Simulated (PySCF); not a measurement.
One of the candidates below gave these computed data.

All candidates are C4H5F.

| technique | computed result |
| --- | --- |
| XPS | C1s 290.6, C1s 291.1, C1s 291.2, C1s 292.6, F1s 692.8 eV [ΔSCF SCAN, pcX-2 on the ionised atom, pcseg-1 elsewhere, spin-free X2C] |
| Couplings | largest of the computed one-bond spin–spin couplings (means over like bonds): 19F–13C -337.5, 13C–1H +210.7, 13C–1H +172.1 (×2), 13C–1H +171.4 (×2), 13C–13C +132.0, 13C–13C +28.1, 13C–13C +26.3, 13C–13C +10.8 Hz [B3LYP/pcJ-1, spin–dipole term left out for some pairs] |
| Dipole | 1.58 D [PBE0-D3(BJ)/def2-SVP] |
| Rotational structure | rotational constants A, B, C: 15.944, 3.164, 2.738 GHz [PBE0-D3(BJ)/def2-SVP] |

Gas-phase values; electronic properties from PySCF, density fitting. Levels stand in brackets. Isolated species at its PBE0-D3(BJ)/def2-SVP geometry, gas phase.

Question: Which candidate is it?
A. `FC=C1CC1`
B. `F[C@H]1C=CC1`
C. `C=C1C[C@@H]1F`

Answer: A. It is `FC=C1CC1`. Numbering: `[F:1][CH:2]=[C:3]1[CH2:4][CH2:5]1`. Its formula, C4H5F, gives 2 degrees of unsaturation: 1 ring and 1 π bond in the structure found. The couplings run between: -337.5 Hz, vinyl fluorine [F1] and vinylic C–F carbon [C2]; +210.7 Hz, vinylic C–F carbon [C2] and its hydrogen; +172.1 Hz, allylic carbon [C5] and its hydrogen (with 1 like pair); +171.4 Hz, allylic carbon [C4] and its hydrogen (with 1 like pair); +132.0 Hz, vinylic C–F carbon [C2] and fully substituted alkene carbon [C3]; +28.1 Hz, fully substituted alkene carbon [C3] and allylic carbon [C4]; +26.3 Hz, fully substituted alkene carbon [C3] and allylic carbon [C5]; +10.8 Hz, allylic carbon [C4] and allylic carbon [C5]. The core levels belong to: C1s 290.6 eV, fully substituted alkene carbon [C3]; C1s 291.1 eV, allylic carbon [C5]; C1s 291.2 eV, allylic carbon [C4]; C1s 292.6 eV, vinylic C–F carbon [C2]; F1s 692.8 eV, vinyl fluorine [F1]. The optimised geometry has point group Cs and is an asymmetric top.

The others, at the same levels:
- `C=C1C[C@@H]1F` fails: its computed core binding energies are C1s 290.6, C1s 290.9, C1s 291.1, C1s 293.1, F1s 692.5 eV, rotational constant A is 9.993 GHz (against 15.944 GHz) and smallest rotational constant is 3.248 GHz (against 2.738 GHz).
- `F[C@H]1C=CC1` fails: its computed core binding energies are C1s 290.6, C1s 290.9, C1s 291.1, C1s 293.1, F1s 692.2 eV, rotational constant A is 11.159 GHz (against 15.944 GHz) and smallest rotational constant is 3.782 GHz (against 2.738 GHz).

One-bond C–F couplings are unscaled; at this level they come out some 30 % too large in size.

Run times: 6 timed runs behind this (inputs of 10 atoms) took 11 to 28 s of wall time each (median 15 s), on one thread (processor not recorded). For example: PBE0-D3(BJ)/def2-SVP geometry optimisation (3 runs), 11 to 15 s each; B3LYP/pcJ-1 indirect spin-spin coupling, 15 s. Each time covers all that its run computed.
